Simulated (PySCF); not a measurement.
Isomers of C4H4F2, mass 90.028 u with the commonest isotopes. Theory: PBE0-D3(BJ)/def2-SVP geometry optimisation, gas phase in PySCF 2.14.0. One conformer each, none proved a minimum here; rigid rotors.

Question: Order these by radius of gyration √(Σ m r²/M), largest first.
A. `C#CC(C)(F)F`
B. `[F:1][CH:2]([F:3])[CH:4]1[CH:5]=[CH:6]1` with F1–C2–C4–C5 -151°
C. `[CH2:1]=[C:2]=[CH:3][CH:4]([F:5])[F:6]` with C2–C3–C4–F5 -123°
D. `F[C@H]1[C@@H]2[C@H](F)[C@H]12`

Answer: C (1.864 Å), B (1.658 Å), D (1.629 Å), A (1.596 Å).

Question: Order these by out-of-plane moment Σ m c² = (Ia + Ib − Ic)/2, largest first.
A. `[F:1][CH:2]([F:3])[CH:4]1[CH:5]=[CH:6]1` with F1–C2–C4–C5 -151°
B. `[C@H]1([C@H]2[C@@H](F)[C@@H]12)F`
C. `[CH2:1]=[C:2]=[CH:3][CH:4]([F:5])[F:6]` with C2–C3–C4–F5 -123°
D. `[CH2:1]=[C:2]([F:3])/[CH:4]=[CH:5]/[F:6]` with C1–C2–C4–C5 180°
E. `C#CC(C)(F)F`
F. `F[C@@H]1C=C[C@H]1F`
G. `C1(C)=CC1(F)F`

Answer: E (46.69 u·Å²), G (37.50 u·Å²), B (18.38 u·Å²), C (12.32 u·Å²), F (11.27 u·Å²), A (8.49 u·Å²), D (0.00 u·Å²).

Question: Order these by rotational constant C, smallest first.
A. `CC1=CC1(F)F`
B. `F[C@H]1[C@@H](C=C1)F`
C. `F[C@H]1[C@@H]2[C@H](F)[C@H]12`
D. `[F:1][CH:2]([F:3])[CH:4]1[CH:5]=[CH:6]1` with F1–C2–C4–C5 -151°
E. `[CH2:1]=[C:2]=[CH:3][CH:4]([F:5])[F:6]` with C2–C3–C4–F5 -123°
F. `[CH2:1]=[C:2]([F:3])/[CH:4]=[CH:5]/[F:6]` with C1–C2–C4–C5 180°
G. `C#CC(C)(F)F`

Answer: F (1603 MHz), E (1683 MHz), D (2115 MHz), C (2293 MHz), B (2356 MHz), A (2591 MHz), G (2768 MHz).

```tsv
SMILES	point group	Ia (u·Å²)	Ib (u·Å²)	Ic (u·Å²)	κ	μa (D)	μb (D)	μc (D)
C=C=CC(F)F	Cs	58.96	266.00	300.32	-0.94	2.39	0.02	0.49
C#CC(C)(F)F	Cs	96.36	179.62	182.61	-0.96	1.08	1.99	0.00
CC1=CC1(F)F	Cs	83.51	186.56	195.08	-0.93	2.98	0.00	0.81
F[C@@H]1C=C[C@H]1F	C2	89.02	148.02	214.51	-0.36	0.01	1.80	0.00
FC(F)C1C=C1	Cs	68.74	187.24	239.00	-0.78	2.68	0.01	0.71
C=C(F)/C=C/F	Cs	51.63	263.56	315.19	-0.92	0.40	0.65	0.00
C=CC=C(F)F	Cs	51.39	258.76	310.15	-0.92	0.73	0.33	0.00
F[C@H]1[C@@H]2[C@H](F)[C@H]12	Cs	48.81	208.38	220.44	-0.97	0.15	1.82	0.00
```

Cost: 8 timed runs behind this (PBE0-D3(BJ)/def2-SVP geometry optimisation; inputs of 10 atoms) took 13 to 80 s of wall time each (median 27 s), on one thread of Arm Neoverse N1 or Arm Neoverse V2 (where recorded). Some hosts were shared, so the times are rough.
